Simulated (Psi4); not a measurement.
# doublet [C3H8O2]+: levels of theory compared

We compute a comparison of 3 runs (UHF/3-21G, UB3LYP/6-31G*, UHSE06/def2-SVP) of doublet [C3H8O2]+. 

Program for the calculation: Psi4 1.11.

## (1) The molecule

[C3H8O2]+: 13 atoms, total charge +1, spin state doublet. As SMILES of the parent species, `COCCO`. Geometry: relaxed at PBE0-D4/def2-TZVP. That shape belongs to the parent species and isn't relaxed for this state.

Bond lengths: C1–O2 1.400 Å, O2–C3 1.400 Å, C3–C4 1.514 Å, C4–O5 1.410 Å, C1–H6 1.090 Å, C1–H7 1.099 Å, C1–H8 1.099 Å, C3–H9 1.104 Å, C3–H10 1.100 Å, C4–H11 1.097 Å, C4–H12 1.092 Å, O5–H13 0.960 Å. Some angles: C1–O2–C3 112.6°, O2–C3–C4 108.4°, C3–C4–O5 111.7°, O2–C1–H6 107.6°, O2–C1–H7 111.5°, O2–C1–H8 111.5°, O2–C3–H9 110.5°, O2–C3–H10 111.2°, C4–C3–H9 109.9°, C4–C3–H10 109.6°.

## (2) The energy at UHF/3-21G (run 1)

The input, c3h8o2.in:

```
memory 1600 mb

molecule {
  1 2
  C      1.500200     1.121600     0.970800
  O      0.162300     0.848100     0.662000
  C      0.024000    -0.208700    -0.245700
  C     -1.449900    -0.403900    -0.532700
  O     -1.668200    -1.449700    -1.452500
  H      1.513200     1.951300     1.677800
  H      1.992500     0.253600     1.431600
  H      2.070300     1.406800     0.075800
  H      0.451300    -1.136400     0.173800
  H      0.558800     0.001400    -1.184200
  H     -1.986600    -0.567200     0.410500
  H     -1.854700     0.501700    -0.988300
  H     -1.427800    -2.279900    -1.033700
  symmetry c1
}

set globals {
  basis         3-21G
  reference     uhf
  puream        true
  e_convergence 1e-09
  d_convergence 1e-08
  scf_type      pk
  maxiter       200
}

energy_value, wavefunction = energy('hf', return_wfn=True)
oeprop(wavefunction, 'MULLIKEN_CHARGES', 'WIBERG_LOWDIN_INDICES', 'MAYER_INDICES')
```

Run with:

```
$ psi4 c3h8o2.in c3h8o2.out -n 1
```

c3h8o2.out:

```text
Psi4 1.11 release

   => Loading Basis Set <=

    Name: 3-21G
    Role: ORBITAL
    Keyword: BASIS

         ---------------------------------------------------------
                                   SCF
                              UHF Reference
                        1 Threads,   1525 MiB Core
         ---------------------------------------------------------

  ==> Geometry <==

    Molecular point group: c1
    Full point group: C1

    Geometry (in Angstrom), charge = 1, multiplicity = 2:

[... 87 lines left out ...]
   @UHF iter SAD:  -265.47829556326218   -2.65478e+02   0.00000e+00
[... 4 lines left out ...]
   @UHF iter   5:  -266.13656482872250   -6.43947e-03   3.43190e-04 ADIIS/DIIS
[... 4 lines left out ...]
   @UHF iter  10:  -266.13773879994324   -1.46986e-06   5.34221e-06 DIIS
[... 4 lines left out ...]
   @UHF iter  15:  -266.13773973991147   -3.51860e-08   4.30244e-07 DIIS
[... 4 lines left out ...]
   @UHF iter  20:  -266.13773974443211   -2.38742e-12   6.73041e-09 DIIS
[... 7 lines left out ...]
   @S   Expected:                5.000000000E-01
[... 54 lines left out ...]
    One-Electron Energy =                -728.8106090700898676
[... 27 lines left out ...]
 Dipole Z            :         -0.0436840            1.4887119            1.4450278
[... 186 lines left out ...]
                 6                   7                   8                   9                  10

    1     0.47622725296788     0.44771371446008     0.44744359989949     0.00311169641311     0.00316706565093
    2     0.00781485328356     0.02101757559522     0.02093717819347     0.02290440749654     0.02226693392437
    3     0.00412105080117     0.00303667301846     0.00305795660488     0.43761040209709     0.43596205464505
[... 9 lines of this table left out ...]
   13     0.00000216269324     0.00000104513090     0.00000497411551     0.00051026115082     0.00004998214609

                11                  12                  13

    1     0.00019966820024     0.00016820767403     0.00003473299037
    2     0.00115936079517     0.00119083863440     0.00011645917666
    3     0.00825213626485     0.00769482864279     0.00071765310381
[... 9 lines of this table left out ...]
   13     0.00125212753367     0.00528982342710     0.00000000000000

  Atomic Valences:

 #  #
 Irrep: 1
      1:    3.846689316019508
      2:    2.128377727390920
      3:    3.965130577506764
      4:    4.098551707036299
      5:    2.173440163896628
      6:    0.996733452160971
      7:    0.988544027205768
      8:    0.988034135237127
      9:    0.993845554127780
     10:    0.989794340703845
     11:    1.011083761357997
     12:    1.007938226252854
     13:    0.957589876385792

    Psi4 run time: 0:00:01.32
```

Wall time 2.3 s (1 thread of Intel Xeon Platinum 8488C (Sapphire Rapids), shared host); peak memory 0.21 GiB.

## (3) A single-point energy at UB3LYP/6-31G(d) (spherical functions) (run 2)

The input, job.json:

```json
{
  "schema_name": "qcschema_input",
  "schema_version": 1,
  "molecule": {
    "schema_name": "qcschema_molecule",
    "schema_version": 2,
    "symbols": ["C", "O", "C", "C", "O", "H", "H", "H", "H", "H", "H", "H", "H"],
    "geometry": [2.83496713, 2.11951682, 1.83454612, 0.30670255, 1.60267673, 1.25099869, 0.04535343, -0.39438584, -0.46430571, -2.73991391, -0.76326038, -1.00665711, -3.15244112, -2.73953596, -2.7448272, 2.85953357, 3.68742259, 3.17058249, 3.7652793, 0.47923455, 2.70533192, 3.9123, 2.65846671, 0.14324124, 0.8528334, -2.14748477, 0.3284344, 1.05597896, 0.00264562, -2.23781368, -3.75412992, -1.07185266, 0.77573257, -3.50487504, 0.9480756, -1.86761633, -2.69815096, -4.30838659, -1.9534099],
    "molecular_charge": 1,
    "molecular_multiplicity": 2,
    "fix_symmetry": "c1"
  },
  "driver": "energy",
  "model": {
    "method": "b3lyp",
    "basis": "6-31G*"
  },
  "keywords": {
    "reference": "uks",
    "puream": true,
    "e_convergence": 1e-09,
    "d_convergence": 1e-08,
    "scf_type": "pk",
    "dft_radial_points": 99,
    "dft_spherical_points": 590,
    "maxiter": 200,
    "scf_properties": ["DIPOLE", "QUADRUPOLE", "MAYER_INDICES"]
  }
}
```

Run with:

```
$ psi4 --qcschema job.json -n 1 --memory 1600MB
```

stdout:

```text
Psi4 1.11 release

   => Loading Basis Set <=

    Name: 6-31G*
    Role: ORBITAL
    Keyword: BASIS

         ---------------------------------------------------------
                                   SCF
                              UKS Reference
                        1 Threads,   1525 MiB Core
         ---------------------------------------------------------

  ==> Geometry <==

    Molecular point group: c1
    Full point group: C1

    Geometry (in Bohr), charge = 1, multiplicity = 2:

[... 141 lines left out ...]
   @UKS iter SAD:  -268.91985975478553   -2.68920e+02   0.00000e+00
[... 4 lines left out ...]
   @UKS iter   5:  -269.14879526445327   -1.08371e-01   2.99150e-03 ADIIS/DIIS
[... 4 lines left out ...]
   @UKS iter  10:  -269.17912206424910   -3.69625e-03   1.67384e-03 ADIIS/DIIS
[... 4 lines left out ...]
   @UKS iter  15:  -269.18905586135378   -5.89403e-05   4.68655e-05 DIIS
[... 4 lines left out ...]
   @UKS iter  20:  -269.18906365371618   -1.80592e-10   4.17858e-08 DIIS
[... 12 lines left out ...]
   @S^2 Expected:                7.500000000E-01
[... 50 lines left out ...]
  @UKS Final Energy:  -269.18906365373249
[... 7 lines left out ...]
    Empirical Dispersion Energy =           0.0000000000000000
[... 27 lines left out ...]
 Dipole Z            :         -0.9117671            1.4887119            0.5769448
[... 78 lines left out ...]
                 6                   7                   8                   9                  10

    1     0.45851630304666     0.41030411241729     0.41330592259172     0.00263264124585     0.00414587120470
    2    -0.00102183892397     0.00865150976629     0.00472799159741     0.00454539972508     0.01535137765288
    3     0.00355582502406     0.00506787571466     0.00462274704582     0.42082420120837     0.38342959727702
[... 9 lines of this table left out ...]
   13     0.00000212900092     0.00000504330851     0.00000282648258     0.00146300885430    -0.00004104790541

                11                  12                  13

    1     0.00329206490176     0.00023138860252     0.00000314460985
    2     0.02722881034529     0.00137288964768     0.00031952910070
    3    -0.00417940548290    -0.00490409453671     0.00003687978251
[... 9 lines of this table left out ...]
   13    -0.00025197225646     0.00435780928984     0.00000000000000

  Atomic Valences:

 #  #
 Irrep: 1
      1:    3.618874664834282
      2:    2.144533726628486
      3:    3.661880889820281
      4:    3.715765922997831
      5:    2.059565637955053
      6:    0.905822285348140
      7:    0.902353274014024
      8:    0.900567381168400
      9:    0.909674115769604
     10:    0.882271612220677
     11:    0.897784616573631
     12:    0.906224363598586
     13:    0.758826808599968

	total time  =         59 seconds =       0.98 minutes

    Psi4 run time: 0:00:58.85
```

The result, in JSON:

```text
{
 "driver": "energy",
 "model": {
  "method": "b3lyp",
  "basis": "6-31G*"
 },
 "success": true,
 "return_result": -269.1890636537325,
 "properties": {
  "calcinfo_nbasis": 86,
  "calcinfo_nmo": 86,
  "calcinfo_nalpha": 21,
  "calcinfo_nbeta": 20,
  "calcinfo_natom": 13,
  "nuclear_repulsion_energy": 189.5662557449036,
  "return_energy": -269.1890636537325,
  "scf_one_electron_energy": -732.015225219451,
  "scf_two_electron_energy": 302.4951130724093,
  "scf_xc_energy": -29.235207251594375,
  "scf_dipole_moment": [1.0648799271031621, -0.2699297132054437, 0.5769447976672111],
  "scf_total_energy": -269.1890636537325,
  "scf_iterations": 22
 }
}
```

Run time: 60 s. Hardware: 1 thread of Intel Xeon Platinum 8488C (Sapphire Rapids), shared host; peak memory 1.1 GiB.

## (4) The energy at UHSE06/def2-SVP (run 3)

The input, c3h8o2.py:

```python
import psi4

psi4.set_memory(1600000000)
psi4.set_num_threads(1)
psi4.set_output_file('run.log', False)

m = psi4.geometry("""
1 2
C      1.500200     1.121600     0.970800
O      0.162300     0.848100     0.662000
C      0.024000    -0.208700    -0.245700
C     -1.449900    -0.403900    -0.532700
O     -1.668200    -1.449700    -1.452500
H      1.513200     1.951300     1.677800
H      1.992500     0.253600     1.431600
H      2.070300     1.406800     0.075800
H      0.451300    -1.136400     0.173800
H      0.558800     0.001400    -1.184200
H     -1.986600    -0.567200     0.410500
H     -1.854700     0.501700    -0.988300
H     -1.427800    -2.279900    -1.033700
units angstrom
symmetry c1
no_reorient
no_com
""")

psi4.set_options({
    'reference': 'uks',
    'puream': True,
    'e_convergence': 1e-09,
    'd_convergence': 1e-08,
    'scf_type': 'pk',
    'dft_radial_points': 99,
    'dft_spherical_points': 590,
    'maxiter': 200,
})

result = psi4.energy("hse06/def2-SVP")
print('E =', round(result, 9))
```

Run with:

```
$ python c3h8o2.py
```

run.log:

```text
h
    h
    h

    -----------------------------------------------------------------------

    Memory:     1.5 GiB
    Threads:    1
                ecpint, einsums, f̶o̶r̶t̶e̶, gauxc, gcp, g̶d̶m̶a̶, geometric, g̶p̶u̶_̶d̶f̶c̶c̶,
                i̶n̶t̶e̶g̶r̶a̶t̶o̶r̶x̶x̶, i̶p̶i̶, libefp, m̶d̶i̶, m̶p̶2̶d̶, m̶r̶c̶c̶, ooo,
                o̶p̶e̶n̶f̶e̶r̶m̶i̶o̶n̶p̶s̶i̶4̶, pcmsolver, p̶s̶i̶4̶f̶o̶c̶k̶c̶i̶, p̶s̶i̶x̶a̶s̶,
                p̶y̶e̶i̶n̶s̶u̶m̶s̶, r̶e̶s̶p̶, s̶i̶m̶i̶n̶t̶, s̶n̶s̶m̶p̶2̶,
                v̶2̶r̶d̶m̶_̶c̶a̶s̶s̶c̶f̶

   => Loading Basis Set <=

    Name: DEF2-SVP
    Role: ORBITAL
    Keyword: BASIS

         ---------------------------------------------------------
                                   SCF
                              UKS Reference
                        1 Threads,   1525 MiB Core
         ---------------------------------------------------------

  ==> Geometry <==

    Molecular point group: c1
    Full point group: C1

    Geometry (in Angstrom), charge = 1, multiplicity = 2:

[... 148 lines left out ...]
   @UKS iter   2:  -267.93484427651754    5.59437e-01   1.17063e-02 DIIS/ADIIS
[... 4 lines left out ...]
   @UKS iter   7:  -268.62553836369875    5.71506e-02   3.47008e-03 DIIS/ADIIS
[... 4 lines left out ...]
   @UKS iter  12:  -268.70900585181704   -3.21773e-03   4.35186e-04 DIIS/ADIIS
[... 4 lines left out ...]
   @UKS iter  17:  -268.71015832330738   -2.36628e-08   8.35489e-07 DIIS
[... 4 lines left out ...]
   @UKS iter  22:  -268.71015833693230    9.89075e-12   7.97615e-09 DIIS
[... 12 lines left out ...]
   @S   Expected:                5.000000000E-01
[... 53 lines left out ...]
    One-Electron Energy =                -731.5732732031674459
[... 4 lines left out ...]
    Total Energy =                       -268.7101583369322952
[... 1 line left out ...]
  UHF NO Occupations:
  HONO-2 :   19  A 1.9997515
  HONO-1 :   20  A 1.9986408
  HONO-0 :   21  A 1.0000000
  LUNO+0 :   22  A 0.0013592
  LUNO+1 :   23  A 0.0002485
  LUNO+2 :   24  A 0.0002085
  LUNO+3 :   25  A 0.0000916

Computation Completed

Properties will be evaluated at   0.000000,   0.000000,   0.000000 [a0]

Properties computed using the SCF density matrix

 Multipole Moments:

 ------------------------------------------------------------------------------------
     Multipole            Electronic (a.u.)      Nuclear  (a.u.)        Total (a.u.)
 ------------------------------------------------------------------------------------

 L = 1.  Multiply by 2.5417464519 to convert [e a0] to [Debye]
 Dipole X            :         20.0820597          -19.4346994            0.6473604
 Dipole Y            :          2.7809396           -3.0755293           -0.2945897
 Dipole Z            :          9.1090033           -8.7046455            0.4043578
 Magnitude           :                                                    0.8181465

 ------------------------------------------------------------------------------------

	total time  =        138 seconds =       2.30 minutes
```

On the terminal:

```text
E = -268.710158337
```

Wall time 2.3 min (1 thread of Intel Xeon Platinum 8488C (Sapphire Rapids), shared host); peak memory 0.71 GiB.

## (5) All runs side by side

```csv
run,level,energy (Eh),HOMO energy (eV),LUMO energy (eV),⟨S²⟩,wall time
1,UHF/3-21G,-266.137740,-16.77,-6.28,0.761,2.3 s
2,UB3LYP/6-31G* (spherical functions),-269.189064,-12.96,-12.02,0.753,60 s
3,UHSE06/def2-SVP,-268.710158,-12.82,-12.30,0.754,2.3 min
```

## (6) Outcome

| quantity | value |
| --- | --- |
| run 3: total energy | -268.71016 Eh |
| run 3: HOMO energy (highest over α and β) | -12.82 eV |
| run 3: LUMO energy (lowest over α and β) | -12.30 eV |
| run 3: ⟨S²⟩ | 0.754 |

What this shows: Totals of different functionals can't be ranked against each other. All runs together took 3.4 min, the longest 2.3 min.
